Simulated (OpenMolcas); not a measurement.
# A workflow on LiH (SMILES [LiH])

Wanted: the energy (UHF/def2-SVP), then a single-point energy (CASSCF(2,2)/def2-SVP), then the energy (CASPT2(2,2)/def2-SVP), then a single-point energy (SC-NEVPT2(2,2)/def2-SVP), then a single-point energy (MRCI(2,2)/def2-SVP) of LiH. 

The calculation is run with OpenMolcas 26.06.

## 1. The structure to begin with

The species is LiH (2 atoms), meant as a singlet with charge 0. SMILES: `[LiH]`. The Li1–H2 distance was set to 2.792 Å, away from the relaxed value.

## 2. The energy at UHF/def2-SVP (run 1)

step1.input reads:

```
* HLi Hartree-Fock
>>> EXPORT MOLCAS_PRINT=2
&gateway
baslib=$CurrDir
coord
2
angstrom
Li       0.000000       0.000000      -1.196800
H        0.000000       0.000000       1.595700
basis=def2-SVP
group=NoSym
&seward
&scf
uhf
scramble=0.25
prorbitals=1 1
```

The basis set def2-SVP is read from a file made from the Basis Set Exchange's data (not shown).

Command:

```bash
$ export MOLCAS_MEM=1860
$ pymolcas step1.input > step1.log
```

The log of the run:

```text
--- Start Module: gateway ---
[...]
--- Stop Module: gateway /rc=_RC_ALL_IS_WELL_ ---
--- Start Module: seward ---
[...]
      Basis functions           14
--- Stop Module: seward /rc=_RC_ALL_IS_WELL_ ---
--- Start Module: scf ---
[...]
       Convergence after  23 Iterations
[...]
::    Total SCF energy                                 -7.9328733234
[...]
      Total spin, S                                     0.4919880960
[...]
      Total electronic charge=    4.000000
      Total            charge=   -0.000000
[...]
      Dipole Moment (debye):
      Origin of the operator (angstrom)=    0.0000    0.0000   -0.8461
                   X= -1.3330E-14               Y=  5.7371E-15               Z= -2.8584E+00           Total=  2.8584E+00
      Quadrupole Moment (debye*angstrom):
[...]
--- Stop Module: scf /rc=_RC_ALL_IS_WELL_ ---
[...]
```

Run time: 1.6 s. Hardware: 1 thread of Arm Neoverse V2, shared host; peak memory 0.37 GiB.

## 3. A single-point energy at CASSCF(2,2)/def2-SVP (run 2)

step2.inp reads:

```
>>> EXPORT MOLCAS_PRINT=2

&GATEWAY
  BasLib = $CurrDir
  Coord
  2
  angstrom
  Li       0.000000       0.000000      -1.196800
  H        0.000000       0.000000       1.595700
  Basis = def2-SVP
  Group = NoSym

&SEWARD

&RASSCF
  FileOrb = $CurrDir/step1.UnaOrb
  Spin = 1
  Nactel = 2 0 0
  Inactive = 1
  Ras2 = 2
  OrbListing = Nothing
```

The basis set def2-SVP is read from a file made from the Basis Set Exchange's data (not shown).

Command:

```bash
$ export MOLCAS_MEM=1860
$ pymolcas step2.inp > step2.log
```

The log of the run:

```text
--- Start Module: gateway ---
[...]
--- Stop Module: gateway /rc=_RC_ALL_IS_WELL_ ---
--- Start Module: seward ---
[...]
      Basis functions           14
--- Stop Module: seward /rc=_RC_ALL_IS_WELL_ ---
--- Start Module: rasscf ---
[...]
      Number of active orbitals                  2
[...]
      Spin quantum number                      0.0
[...]
      Active orbitals                            2
[...]
      Number of CSFs                             3
[...]
      Number of root(s) required                 1
[...]
      Convergence after 16 iterations
[...]
      printout of CI-coefficients larger than  0.05 for root  1
      energy=      -7.951467
      conf/sym  11     Coeff  Weight
             1  20   0.94946 0.90148
             3  02  -0.31388 0.09852
      Natural orbitals and occupation numbers for root  1
      sym 1:   1.802963   0.197037
      ************************************************************************************************************************
      *                                                    Final results                                                     *
[...]
::    RASSCF root number  1 Total energy:     -7.95146676
[...]
      Total electronic charge=    4.000000
      Total            charge=   -0.000000
[...]
      Dipole Moment (debye):
      Origin of the operator (angstrom)=    0.0000    0.0000   -0.8461
                   X= -2.0981E-14               Y=  1.4640E-14               Z= -5.5790E+00           Total=  5.5790E+00
      Quadrupole Moment (debye*angstrom):
[...]
--- Stop Module: rasscf /rc=_RC_ALL_IS_WELL_ ---
[...]
```

Wall time 1.5 s (1 thread of Arm Neoverse V2, shared host); peak memory 0.37 GiB.

## 4. The energy at CASPT2(2,2)/def2-SVP (run 3)

step3.input reads:

```
&GATEWAY
  BasLib=$CurrDir
  Coord
  2
  angstrom
  Li       0.000000       0.000000      -1.196800
  H        0.000000       0.000000       1.595700
  Basis=def2-SVP
  Group=NoSym

&SEWARD

&RASSCF
  FileOrb=$CurrDir/step2.RasOrb
  Spin=1
  Nactel=2 0 0
  Inactive=1
  Ras2=2
  OrbListing=Nothing

&CASPT2
  Imaginary=0.1
  Frozen=0
```

The basis set def2-SVP is read from a file made from the Basis Set Exchange's data (not shown).

Command:

```bash
$ export MOLCAS_MEM=1860
$ pymolcas step3.input > step3.log
```

The log of the run:

```text
--- Start Module: gateway ---
[...]
--- Stop Module: gateway /rc=_RC_ALL_IS_WELL_ ---
[...]
      Basis functions           14
[...]
--- Start Module: rasscf ---
[...]
      Number of active orbitals                  2
[...]
      Spin quantum number                      0.0
[...]
      Active orbitals                            2
[...]
      Number of CSFs                             3
[...]
      Number of root(s) required                 1
[...]
      Convergence after  4 iterations
[...]
      printout of CI-coefficients larger than  0.05 for root  1
      energy=      -7.951467
      conf/sym  11     Coeff  Weight
             1  20   0.94946 0.90148
             3  02  -0.31388 0.09852
      Natural orbitals and occupation numbers for root  1
      sym 1:   1.802963   0.197037
      ************************************************************************************************************************
      *                                                    Final results                                                     *
[...]
::    RASSCF root number  1 Total energy:     -7.95146676
[...]
      Total electronic charge=    4.000000
      Total            charge=   -0.000000
[...]
      Dipole Moment (debye):
      Origin of the operator (angstrom)=    0.0000    0.0000   -0.8461
                   X= -2.0981E-14               Y=  1.4640E-14               Z= -5.5790E+00           Total=  5.5790E+00
      Quadrupole Moment (debye*angstrom):
[...]
--- Stop Module: rasscf /rc=_RC_ALL_IS_WELL_ ---
--- Start Module: caspt2 ---
[...]
      E2 (Variational):          -0.0054529890
      Total energy:              -7.9569197482
[...]
      Reference weight:           0.99828
[...]
::    CASPT2 Root  1     Total energy:     -7.95691975
[...]
--- Stop Module: caspt2 /rc=_RC_ALL_IS_WELL_ ---
[...]
```

It took 1.4 s on 1 thread of Arm Neoverse V2, shared host; peak memory 0.37 GiB.

## 5. A single-point energy at SC-NEVPT2(2,2)/def2-SVP (run 4)

step4.input reads:

```
&gateway
baslib=$CurrDir
coord
2
angstrom
Li       0.000000       0.000000      -1.196800
H        0.000000       0.000000       1.595700
basis=def2-SVP
group=NoSym
&seward
&rasscf
fileorb=$CurrDir/step2.RasOrb
spin=1
nactel=2 0 0
inactive=1
ras2=2
orblisting=Nothing
&caspt2
sc-nevpt2
frozen=0
```

The basis set def2-SVP is read from a file made from the Basis Set Exchange's data (not shown).

Command:

```bash
$ export MOLCAS_MEM=1860
$ pymolcas step4.input > step4.log
```

The log of the run:

```text
--- Start Module: gateway ---
[...]
--- Stop Module: gateway /rc=_RC_ALL_IS_WELL_ ---
[...]
      Basis functions           14
[...]
--- Start Module: rasscf ---
[...]
      Number of active orbitals                  2
[...]
      Spin quantum number                      0.0
[...]
      Active orbitals                            2
[...]
      Number of CSFs                             3
[...]
      Number of root(s) required                 1
[...]
      Convergence after  4 iterations
[...]
      printout of CI-coefficients larger than  0.05 for root  1
      energy=      -7.951467
      conf/sym  11     Coeff  Weight
             1  20   0.94946 0.90148
             3  02  -0.31388 0.09852
      Natural orbitals and occupation numbers for root  1
      sym 1:   1.802963   0.197037
      ************************************************************************************************************************
      *                                                    Final results                                                     *
[...]
::    RASSCF root number  1 Total energy:     -7.95146676
[...]
      Total electronic charge=    4.000000
      Total            charge=   -0.000000
[...]
      Dipole Moment (debye):
      Origin of the operator (angstrom)=    0.0000    0.0000   -0.8461
                   X= -2.0981E-14               Y=  1.4640E-14               Z= -5.5790E+00           Total=  5.5790E+00
      Quadrupole Moment (debye*angstrom):
[...]
--- Stop Module: rasscf /rc=_RC_ALL_IS_WELL_ ---
--- Start Module: caspt2 ---
[...]
      E2 (Variational):          -0.0050109018
[...]
      E2 (Variational):          -0.0050108799
      Total energy:              -7.9564776391
[...]
      Reference weight:           0.99875
[...]
::    SC-NEVPT2 Root  1     Total energy:     -7.95647764
[...]
--- Stop Module: caspt2 /rc=_RC_ALL_IS_WELL_ ---
[...]
```

It took 1.3 s on 1 thread of Arm Neoverse V2, shared host; peak memory 0.37 GiB.

## 6. A single-point energy at MRCI(2,2)/def2-SVP (run 5)

step5.inp reads:

```
>>> EXPORT MOLCAS_PRINT=2
&GATEWAY
BASLIB
$CurrDir
COORD
2
angstrom
Li       0.000000       0.000000      -1.196800
H        0.000000       0.000000       1.595700
BASIS
def2-SVP
GROUP
NoSym
&SEWARD
&RASSCF
FILEORB
$CurrDir/step2.RasOrb
SPIN
1
NACTEL
2 0 0
INACTIVE
1
RAS2
2
ORBLISTING
Nothing
&MOTRA
LUMORB
FROZEN
0
&GUGA
ELECTRONS
4
SPIN
1
INACTIVE
1
ACTIVE
2
CIALL
1
&MRCI
SDCI
```

The basis set def2-SVP is read from a file made from the Basis Set Exchange's data (not shown).

Command:

```bash
$ export MOLCAS_MEM=1860
$ pymolcas step5.inp > step5.log
```

The log of the run:

```text
--- Start Module: gateway ---
[...]
--- Stop Module: gateway /rc=_RC_ALL_IS_WELL_ ---
[...]
      Basis functions           14
[...]
      Number of active orbitals                  2
[...]
      Spin quantum number                      0.0
[...]
      Active orbitals                            2
[...]
      Number of CSFs                             3
[...]
      Number of root(s) required                 1
[...]
      Convergence after  4 iterations
[...]
      printout of CI-coefficients larger than  0.05 for root  1
      energy=      -7.951467
      conf/sym  11     Coeff  Weight
             1  20   0.94946 0.90148
             3  02  -0.31388 0.09852
      Natural orbitals and occupation numbers for root  1
      sym 1:   1.802963   0.197037
      ************************************************************************************************************************
      *                                                    Final results                                                     *
[...]
::    RASSCF root number  1 Total energy:     -7.95146676
[...]
      Dipole Moment (debye):
      Origin of the operator (angstrom)=    0.0000    0.0000   -0.8461
                   X= -2.0981E-14               Y=  1.4640E-14               Z= -5.5790E+00           Total=  5.5790E+00
      Quadrupole Moment (debye*angstrom):
[...]
--- Start Module: guga ---
[...]
--- Stop Module: guga /rc=_RC_ALL_IS_WELL_ ---
[...]
       (But an ACPF correction will be computed)
       USE THE DEFAULT ACPF G-VALUE GFAC=  0.50000000000000000
[...]
                      CI ENERGY:    -7.95789052
[...]
                ACPF CORRECTION:    -0.00000845
[...]
      Total electronic charge=    4.000000
      Total            charge=   -0.000000
[...]
     ACPF CORRECTION:     -0.00000845
[...]
  CI State   1     Total energy:     -7.95789052     QDav:     -0.00001692     QACPF:     -0.00000845
[...]
```

It took 1.4 s on 1 thread of Arm Neoverse V2, shared host; peak memory 0.37 GiB.

## 7. What came out

| quantity | value |
| --- | --- |
| run 1, UHF/def2-SVP: total energy | -7.93287 Eh |
| run 1, UHF/def2-SVP: dipole moment | 2.86 D |
| run 1, UHF/def2-SVP: HOMO energy | -5.45 eV |
| run 1, UHF/def2-SVP: LUMO energy | 0.38 eV |
| run 1, UHF/def2-SVP: HOMO–LUMO gap | 5.84 eV |
| run 1, UHF/def2-SVP: ⟨S²⟩ | 0.734 |
| run 2, CASSCF(2,2)/def2-SVP: total energy | -7.95147 Eh |
| run 2, CASSCF(2,2)/def2-SVP: dipole moment (CASSCF density) | 5.58 D |
| run 3, CASPT2(2,2)/def2-SVP: total energy | -7.95692 Eh |
| run 3, CASPT2(2,2)/def2-SVP: dipole moment (CASSCF density) | 5.58 D |
| run 4, SC-NEVPT2(2,2)/def2-SVP: total energy | -7.95648 Eh |
| run 4, SC-NEVPT2(2,2)/def2-SVP: dipole moment (CASSCF density) | 5.58 D |
| run 5, MRCI(2,2)/def2-SVP: total energy | -7.95789 Eh |
| run 5, MRCI(2,2)/def2-SVP: dipole moment (CASSCF density) | 5.58 D |

What this shows: ⟨S²⟩ (run 1, UHF/def2-SVP) is 0.73 where a pure singlet has 0.00: the reference is spin-contaminated.
